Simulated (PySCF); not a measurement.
# Identify the compound

The spectra below were simulated for a compound C$_{4}$H$_{4}$F$_{2}$.

1H NMR (400 MHz, computed): δ 2.38 (m, 4H).

13C{1H} NMR (computed): δ 133.1 (m), 25.7 (dd, J = 15.5, 14.3 Hz).

- geometry from GFN2-xTB
- B3LYP/pcJ-1 coupling constants (spin–dipole term only in couplings to heteroatoms)
- shielding tensors at PBE0/pcSseg-1 (GIAO)
- run in PySCF 2.14
- gas phase, non-relativistic Hamiltonian, one computed conformer, rapidly exchanging positions averaged

Scale: 1H (σ = 31.72 ppm), 13C (σ = 186.93 ppm) vs TMS (reference shieldings calculated alike).

Task: Which of these isomers gave the spectra?
A. FC1=C(F)CC1
B. FC1(F)C=CC1
C. C#CC(C)(F)F

Result: A. 

Rings plus π bonds: 2 (1 ring in the answer). 2 carbon signals for 4 carbons: some carbons are equivalent by symmetry or fast rotation. Carbon types of the structure: 2 × C, 2 × CH2, which accounts for all hydrogens. δC 133.1: fully substituted alkene carbon; the olefinic region. δC 25.7: allylic sp3 CH2; saturated and bonded to C and H only. δH 2.38: hydrogen on an allylic sp3 CH2; allylic position.

The others: FC1(F)C=CC1 would give 4 carbon signals, not 2; C#CC(C)(F)F would give 4 carbon signals, not 2.

Common functionals overestimate the size of one-bond C–F couplings by tens of Hz; these are unscaled. Multiplet labels drop couplings under 1 Hz and merge nearly equal ones. Couplings among chemically equivalent protons are left out too, so labels in AA′BB′ or AA′XX′ sets are apparent multiplicities. Shifts are as computed. Against solution values, carbons near 30 ppm lie about +3 ppm off and those near 130 ppm about +5 ppm. Of 1211 compounds with measured shifts, 218 miss one by over three times the rms of a fit or turn the order of signals round; such compounds aren't used in these exercises.

Wall times with 10 atoms in the input: PBE0/pcSseg-1 NMR shielding (3 runs), 25 to 43 s each; B3LYP/pcJ-1 indirect spin-spin coupling, 55 s. They ran on one thread of Intel Xeon at 2.5 GHz. This isn't a like-for-like benchmark. The hosts were shared with other jobs.
